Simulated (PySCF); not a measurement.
Molecule: `InChI=1S/H5NSSi/c1-3-2/h2H,1,3H2`.

Numbering as in the mapped SMILES `[NH2:1][SiH2:2][SH:3]`. Hydrogens are named by the atom that carries them.

Spin–spin couplings on one PBE0-D3(BJ)/def2-SVP geometry, PySCF 2.14, gas phase, non-relativistic, equivalent pairs averaged; isotopes $^{29}$Si, $^{1}$H, $^{15}$N, $^{33}$S; basis pcJ-1.

Q: How do the couplings (Hz) change with the functional? Times are CPU seconds on shared hosts with different chips, so compare them loosely.

A: 
| functional | functions | $^{1}J$(Si2,H(Si2)) | $^{1}J$(N1,H(N1)) | $^{1}J$(N1,Si2) | $^{1}J$(S3,H(S3)) | $^{1}J$(Si2,S3) | $^{2}J$(H(N1),H(N1)) | $^{2}J$(H(Si2),H(Si2)) | core-s |
| --- | --- | --- | --- | --- | --- | --- | --- | --- | --- |
| HF | 139 | -277.6 | -100.0 | 37.0 | 36.2 | 4.0 | -16.5 | 15.2 | 8.8 |
| LDA | 139 | -203.3 | -69.8 | 9.4 | 17.4 | 29.7 | -2.3 | 13.5 | 5.4 |
| PBE | 139 | -222.0 | -77.8 | 12.6 | 15.4 | 28.8 | -3.6 | 15.0 | 9.6 |
| KT2 | 139 | -252.9 | -84.3 | 11.6 | 25.3 | 22.8 | -6.3 | 19.9 | 9.8 |
| B3LYP | 139 | -246.4 | -84.5 | 17.0 | 21.8 | 25.2 | -5.1 | 18.8 | 26 |
| PBE0 | 139 | -229.6 | -80.6 | 17.5 | 19.7 | 23.8 | -5.6 | 14.6 | 12 |
| B97-2 | 139 | -239.2 | -77.8 | 22.3 | 27.3 | 16.8 | -5.0 | 14.5 | 12 |
| BHandHLYP | 139 | -258.4 | -90.3 | 23.0 | 27.4 | 18.6 | -7.9 | 19.4 | 12 |
| CAM-B3LYP | 139 | -242.6 | -84.0 | 18.7 | 19.7 | 23.7 | -5.5 | 19.0 | 16 |

Hardware for the timed runs behind this: one thread of various Arm Neoverse processors. The machines were shared with other jobs.
